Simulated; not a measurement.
## Redistribution: C2H4O2 + C3H5Cl → CH2O2 + C4H7Cl

Species: C2H4O2 `CC(=O)O`, singlet; C3H5Cl `C/C=C/Cl`, singlet; CH2O2 (formic acid) `O=CO`, singlet; C4H7Cl (cis-1-chloro-1-butene) `CC/C=C\Cl`, singlet. The partners trade CH3 for H; both sit on C, so the bond types are kept.

Shapes, held fixed at every level: PBE0-D4/def2-TZVP. Flexible molecules stand in one conformer, not always the lowest. Programs: an electronic-structure code. The zero-point and thermal change to 298 K, harmonic and unscaled (PBE0-D4/def2-TZVP), is +2.0 kJ/mol.

```
               level                    kind  ΔH(298 K) (kJ/mol)  less CCSD(T)/CBS estimate
r2SCAN-D4/def2-TZVPP                meta-GGA               +35.1                       +4.9
 B3LYP-D4/def2-TZVPP           global hybrid               +31.4                       +1.2
  PBE0-D4/def2-TZVPP           global hybrid               +32.5                       +2.3
  wB97M-V/def2-TZVPP  range-separated hybrid               +33.1                       +2.9
      MP2/def2-TZVPP     perturbation theory               +27.4                       -2.8
       CCSD/def2-SVP   coupled cluster or CI               +28.2                       -2.0
  CCSD(T)/def2-TZVPP   coupled cluster or CI               +29.3                       -0.9
CCSD(T)/CBS estimate   coupled cluster or CI               +30.2                        0.0
```

The highest level, CCSD(T)/CBS estimate, gives ΔH(298 K) = +30.2 kJ/mol; the levels span +27.4 to +35.1. The column of differences is taken from that level and isn't an error. No measured value is set beside it here. The CBS estimate extrapolates MP2 from def2-TZVPP and def2-QZVPP and adds CCSD(T) − MP2 in the triple-zeta set, cores frozen.

Timing: 28 of the runs behind this (inputs of 5 to 12 atoms) took 1.1 s to 3.5 min of wall time each (median 4 s), on 2 to 4 threads of various AMD EPYC, Arm Neoverse and Intel Xeon processors (where recorded). For example: CCSD(T)/def2-SVP single point (4 runs), 1.2 to 6.5 s each; PBE0-D4/def2-TZVP vibrational analysis (4 runs), 43 s to 3.1 min each. This isn't a like-for-like benchmark. Some hosts were shared, and the program was a development build.
